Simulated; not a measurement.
Molecular dynamics of C2H6N, charge +1

The input (input.yaml):

```yaml
crystal:
  periodic: [false, false, false]
  atoms:
    - { symbol: "N", position_ang: [0.064597, 0.072587, -1.384496] }
    - { symbol: H, position_ang: [1.019645, -0.178084, -1.69831] }
    - { symbol: H, position_ang: [-0.616717, -0.586534, -1.802469] }
    - { symbol: H, position_ang: [-0.157762, 1.033235, -1.702365] }
    - { symbol: H, position_ang: [0.010137, 0.020937, -0.311574] }
    - { symbol: C, position_ang: [-0.193071, -0.688239, 1.649834] }
    - { symbol: C, position_ang: [0.036009, 0.511263, 1.729649] }
    - { symbol: H, position_ang: [-0.398967, -1.755057, 1.649375] }
    - { symbol: H, position_ang: [0.236128, 1.569893, 1.870255] }
total_charge: 1
basis:
  gaussian: { orbitals: def2-SVP }
hamiltonian:
  xc: pbe
md:
  timestep: 0.25
  n_steps: 300
  ensemble: nve
  temperature: 400.0
  initial_velocities: maxwell_boltzmann
  seed: 127636
```

Run as:

```bash
$ dft run input.yaml --threads 1 --pin off --max-ram 2048MiB --backend cpu --events-out ev --progress --plain --runs-dir out
```

It starts from a relaxed structure.

Output, in part (step lines, the closing report, with atoms numbered from 0):

```
md step     0: t =     0.00 fs  T =   400.0 K  F+E_penalty+E_count = -3645.30029350 eV  E_kin = 0.361928 eV  conserved = -3644.93836550 eV  (25 SCF iters)
md step     1: t =     0.25 fs  T =   396.9 K  F+E_penalty+E_count = -3645.29749141 eV  E_kin = 0.359123 eV  conserved = -3644.93836793 eV  (31 SCF iters)
md step     2: t =     0.50 fs  T =   387.7 K  F+E_penalty+E_count = -3645.28915243 eV  E_kin = 0.350813 eV  conserved = -3644.93833946 eV  (31 SCF iters)
md step     3: t =     0.75 fs  T =   373.0 K  F+E_penalty+E_count = -3645.27579825 eV  E_kin = 0.337518 eV  conserved = -3644.93828039 eV  (31 SCF iters)
md step     4: t =     1.00 fs  T =   353.9 K  F+E_penalty+E_count = -3645.25842750 eV  E_kin = 0.320232 eV  conserved = -3644.93819539 eV  (31 SCF iters)
md step     5: t =     1.25 fs  T =   331.9 K  F+E_penalty+E_count = -3645.23844116 eV  E_kin = 0.300348 eV  conserved = -3644.93809282 eV  (31 SCF iters)
md step     6: t =     1.50 fs  T =   308.9 K  F+E_penalty+E_count = -3645.21750561 eV  E_kin = 0.279521 eV  conserved = -3644.93798475 eV  (31 SCF iters)
md step     7: t =     1.75 fs  T =   286.8 K  F+E_penalty+E_count = -3645.19736101 eV  E_kin = 0.259476 eV  conserved = -3644.93788528 eV  (31 SCF iters)
[... lines left out ...]
md step   297: t =    74.25 fs  T =   214.6 K  F+E_penalty+E_count = -3645.13224909 eV  E_kin = 0.194203 eV  conserved = -3644.93804560 eV  (29 SCF iters)
md step   298: t =    74.50 fs  T =   199.8 K  F+E_penalty+E_count = -3645.11875889 eV  E_kin = 0.180784 eV  conserved = -3644.93797511 eV  (30 SCF iters)
md step   299: t =    74.75 fs  T =   185.5 K  F+E_penalty+E_count = -3645.10573358 eV  E_kin = 0.167822 eV  conserved = -3644.93791198 eV  (30 SCF iters)
md step   300: t =    75.00 fs  T =   172.8 K  F+E_penalty+E_count = -3645.09416959 eV  E_kin = 0.156308 eV  conserved = -3644.93786151 eV  (26 SCF iters)
Total energy: -3645.09420072 eV, -133.9547411429 hartree
Atom 0 at     0.082826     0.130206    -1.453235 Å, force     0.886484    -1.231051     0.410484 eV/Å
Atom 1 at     1.087833    -0.193158    -1.694549 Å, force    -1.649894     0.258115     0.449687 eV/Å
Atom 2 at    -0.664976    -0.482213    -1.823952 Å, force     0.306900    -0.322511    -0.329242 eV/Å
Atom 3 at    -0.073801     1.043896    -1.844413 Å, force    -0.078856     1.276366    -0.499656 eV/Å
Atom 4 at    -0.106094     0.165259    -0.397735 Å, force     0.576491    -0.073265     0.036108 eV/Å
Atom 5 at    -0.220236    -0.721465     1.817945 Å, force     0.278901    -0.098919     0.240523 eV/Å
Atom 6 at     0.042611     0.458874     1.631022 Å, force    -0.222568     0.718744     0.249935 eV/Å
Atom 7 at    -0.313536    -1.755000     2.135178 Å, force    -0.154693    -0.166570    -0.281308 eV/Å
Atom 8 at     0.154747     1.545116     1.757632 Å, force     0.057234    -0.360909    -0.276531 eV/Å
Dipole moment:     0.065265     0.066891    -1.309527 e Å
```

The steps, from the saved trajectory:

| time (fs) | T (K) | potential energy less start (eV) | conserved less start (meV/atom) |
| --- | --- | --- | --- |
| 0.0 | 400 | 0.000 | 0.00 |
| 2.5 | 241 | 0.145 | 0.07 |
| 5.0 | 232 | 0.152 | 0.02 |
| 7.5 | 123 | 0.251 | 0.07 |
| 10.0 | 224 | 0.160 | 0.01 |
| 12.5 | 159 | 0.218 | 0.06 |
| 15.0 | 197 | 0.184 | 0.02 |
| 17.5 | 131 | 0.244 | 0.06 |
| 20.0 | 253 | 0.133 | 0.02 |
| 22.5 | 251 | 0.135 | 0.06 |
| 25.0 | 318 | 0.074 | 0.02 |
| 27.5 | 172 | 0.206 | 0.06 |
| 30.0 | 169 | 0.209 | 0.02 |
| 32.5 | 137 | 0.239 | 0.05 |
| 35.0 | 208 | 0.174 | 0.03 |
| 37.5 | 163 | 0.214 | 0.05 |
| 40.0 | 166 | 0.212 | 0.03 |
| 42.5 | 138 | 0.238 | 0.05 |
| 45.0 | 189 | 0.191 | 0.04 |
| 47.5 | 245 | 0.141 | 0.04 |
| 50.0 | 255 | 0.131 | 0.03 |
| 52.5 | 191 | 0.190 | 0.04 |
| 55.0 | 146 | 0.230 | 0.05 |
| 57.5 | 214 | 0.168 | 0.03 |
| 60.0 | 217 | 0.166 | 0.04 |
| 62.5 | 196 | 0.185 | 0.02 |
| 65.0 | 99 | 0.273 | 0.06 |
| 67.5 | 141 | 0.235 | 0.03 |
| 70.0 | 162 | 0.216 | 0.05 |
| 72.5 | 244 | 0.142 | 0.02 |
| 75.0 | 173 | 0.206 | 0.06 |

All steps were run. The conserved energy stayed within 0.071 meV per atom of its start (net change 0.056 meV per atom), so the integration is sound. The temperature averaged 0.46 of the 400 K drawn at the start: a run that starts near a minimum puts about half its kinetic energy into the potential. A run of 0.075 ps of so small a system gives no equilibrium averages. Limits of this set-up: the dipole of an ion depends on the origin.

The same pairs are bonded in the first frame and the last. Pairs count as bonded within 1.25 times the sum of covalent radii (0.12 Å more for H–H).

Last frame:

```xyz
9
Properties=species:S:1:pos:R:3
N 0.083 0.130 -1.453
H 1.088 -0.193 -1.694
H -0.665 -0.482 -1.824
H -0.074 1.044 -1.844
H -0.106 0.165 -0.398
C -0.220 -0.722 1.818
C 0.043 0.459 1.631
H -0.314 -1.755 2.135
H 0.155 1.545 1.758
```

Run time: 6.6 min on 1 CPU thread of a shared host.
